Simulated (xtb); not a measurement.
# CH2FNO (SMILES [H]/N=C(/O)F) at GFN0-xTB

What is the vertical singlet–triplet gap of CH2FNO at GFN0-xTB? 

Program for the calculation: xtb 6.7.1 later snapshot.

17 further runs of the same task are left out: 17 set aside as unsound or not needed.

### 1 The system as given

CH2FNO: 6 atoms, total charge 0, spin state singlet. As SMILES, `[H]/N=C(/O)F`. The coordinates come from a GFN2-xTB relaxation. This is one conformer, not always the lowest.

Bond lengths: N1–C2 1.239 Å, C2–O3 1.316 Å, C2–F4 1.350 Å, N1–H5 1.010 Å, O3–H6 0.967 Å. Angles: N1–C2–O3 125.1°, N1–C2–F4 125.4°, O3–C2–F4 109.5°, C2–N1–H5 117.0°, C2–O3–H6 109.7°.

### 2 Energy and forces at GFN0-xTB

The input, struc.xyz:

```xyz
6
CH2FNO
N     -0.187860     0.928320    -0.456610
C     -0.087960    -0.234580    -0.040880
O      0.683210    -0.619820     0.954120
F     -0.750260    -1.301590    -0.536160
H     -0.818040     1.085990    -1.230060
H      1.160900     0.141690     1.309600
```

The run is started by

```sh
$ xtb struc.xyz --grad --json --gfn 0 > run.log 2> xtb.err
```

Log:

```text
* xtb version 6.7.1
[...]
          :  # basis functions                  20          :
[...]
          :  # electrons                        24          :
[...]
 Zeroth order Hamiltonian       ...        0 min,  0.000 sec ( 20.132%)
[...]
         ::                     SUMMARY                     ::
         :::::::::::::::::::::::::::::::::::::::::::::::::::::
         :: total energy             -13.303413041491 Eh    ::
         :: gradient norm              0.104231281714 Eh/a0 ::
         :: HOMO-LUMO gap              5.538467703512 eV    ::
         ::.................................................::
         :: H0 energy                -13.266914925269 Eh    ::
         :: repulsion energy           0.114654322863 Eh    ::
         :: electrostat energy        -0.115743183098 Eh    ::
         :: -> Gsolv                   0.000000000000 Eh    ::
         ::    -> Gsasa                0.000000000000 Eh    ::
         ::    -> Gshift               0.000000000000 Eh    ::
         :: dispersion energy         -0.000900889321 Eh    ::
         :: short-range corr.         -0.034508366666 Eh    ::
         :: add. restraining           0.000000000000 Eh    ::
         :: total charge              -0.000000000000 e     ::
         :::::::::::::::::::::::::::::::::::::::::::::::::::::
[...]
        12        2.0000           -0.4289654             -11.6727 (HOMO)
        13                         -0.2254304              -6.1343 (LUMO)
[...]
     #   Z          covCN         q      C6AA      α(0)
     1   7          1.774    -0.991    54.809    11.003
     2   6          2.549     0.912    14.706     6.248
     3   8          1.662    -0.537    23.510     6.559
     4   9          0.786    -0.236    11.665     3.934
     5   1          0.860     0.472     0.367     0.949
     6   1          0.805     0.380     0.522     1.135
[...]
     #   Z sym  total        # sym  WBO       # sym  WBO       # sym  WBO
 ---------------------------------------------------------------------------
     1   7      2.786 --     2      1.586     5      0.964     3      0.141
     2   6      3.811 --     1      1.586     3      1.279     4      0.944
     3   8      2.466 --     2      1.279     6      0.973     1      0.141
     4   9      1.107 --     2      0.944
     5   1      0.994 --     1      0.964
     6   1      0.992 --     3      0.973
 ---------------------------------------------------------------------------
[...]
          | TOTAL ENERGY              -13.303413041491 Eh   |
          | GRADIENT NORM               0.104231281714 Eh/α |
          | HOMO-LUMO GAP               5.538467703512 eV   |
           -------------------------------------------------
[...]
```

Standard error:

```text
normal termination of xtb
```

Run time: 0.022 s. Hardware: 1 thread of Arm Neoverse V1, shared host.

### 3 The triplet

The input, coord:

```
$coord
     -0.355003949772      1.754270556013     -0.862867845765  n
     -0.166220309922     -0.443291954315     -0.077252003975  c
      1.291079785606     -1.171290046566      1.803025490028  o
     -1.417785922262     -2.459648626552     -1.013195558979  f
     -1.545871558989      2.052223674082     -2.324476516857  h
      2.193783058078      0.267755294598      2.474785332810  h
$end
```

The run is started by

```sh
$ xtb coord --json --grad -u 2 --gfn 0 --parallel 1 > coord.out 2> xtb.err
```

Log:

```text
* xtb version 6.7.1
[...]
          :  # basis functions                  20          :
[...]
          :  # electrons                        24          :
[...]
 Zeroth order Hamiltonian       ...        0 min,  0.000 sec ( 19.857%)
[...]
         ::                     SUMMARY                     ::
         :::::::::::::::::::::::::::::::::::::::::::::::::::::
         :: total energy             -13.099914637991 Eh    ::
         :: gradient norm              0.246482116582 Eh/a0 ::
         :: HOMO-LUMO gap              1.755518363247 eV    ::
         ::.................................................::
         :: H0 energy                -13.063416521767 Eh    ::
         :: repulsion energy           0.114654322860 Eh    ::
         :: electrostat energy        -0.115743183098 Eh    ::
         :: -> Gsolv                   0.000000000000 Eh    ::
         ::    -> Gsasa                0.000000000000 Eh    ::
         ::    -> Gshift               0.000000000000 Eh    ::
         :: dispersion energy         -0.000900889321 Eh    ::
         :: short-range corr.         -0.034508366666 Eh    ::
         :: add. restraining           0.000000000000 Eh    ::
         :: total charge              -0.000000000000 e     ::
         :::::::::::::::::::::::::::::::::::::::::::::::::::::
[...]
        13        1.0000           -0.2254304              -6.1343 (HOMO)
        14                         -0.1609163              -4.3788 (LUMO)
[...]
     #   Z          covCN         q      C6AA      α(0)
     1   7          1.774    -0.991    54.809    11.003
     2   6          2.549     0.912    14.706     6.248
     3   8          1.662    -0.537    23.510     6.559
     4   9          0.786    -0.236    11.665     3.934
     5   1          0.860     0.472     0.367     0.949
     6   1          0.805     0.380     0.522     1.135
[...]
     #   Z sym  total        # sym  WBO       # sym  WBO       # sym  WBO
 ---------------------------------------------------------------------------
     1   7      2.583 --     2      1.334     5      0.964     3      0.178
                             4      0.103
     2   6      3.329 --     1      1.334     3      1.107     4      0.886
     3   8      2.303 --     2      1.107     6      0.973     1      0.178
     4   9      1.035 --     2      0.886     1      0.103
     5   1      0.994 --     1      0.964
     6   1      0.992 --     3      0.973
 ---------------------------------------------------------------------------
[...]
          | TOTAL ENERGY              -13.099914637991 Eh   |
          | GRADIENT NORM               0.246482116582 Eh/α |
          | HOMO-LUMO GAP               1.755518363247 eV   |
           -------------------------------------------------
[...]
```

Standard error:

```text
normal termination of xtb
```

It took 0.022 s on 1 thread of Arm Neoverse V1, shared host.

### 4 What came out

Level: GFN0-xTB.

```
                                        quantity         value
                           singlet: total energy  -13.30341 Eh
                          singlet: dipole moment        2.44 D
                            singlet: HOMO energy     -11.67 eV
                            singlet: LUMO energy      -6.13 eV
                          singlet: HOMO–LUMO gap       5.54 eV
                      singlet: dispersion energy  -2.37 kJ/mol
               singlet: largest force on an atom    4.306 eV/Å
         singlet: mean polarisability (D4 model)    29.8 bohr³
                           triplet: total energy  -13.09991 Eh
                          triplet: dipole moment        5.41 D
            triplet: HOMO energy (partly filled)      -6.13 eV
                            triplet: LUMO energy      -4.38 eV
                      triplet: dispersion energy  -2.37 kJ/mol
               triplet: largest force on an atom    9.375 eV/Å
         triplet: mean polarisability (D4 model)    29.8 bohr³
vertical energy of the triplet above the singlet      5.537 eV
```

The method runs without spin polarisation, so open shells lack the exchange term that lowers high spin: such gaps come out too high and can have the wrong sign. The largest force (singlet) is 4.31 eV/Å: the shape isn't a stationary point for this species at this level. At this shape the triplet lies 5.54 eV (534 kJ/mol) above the singlet.
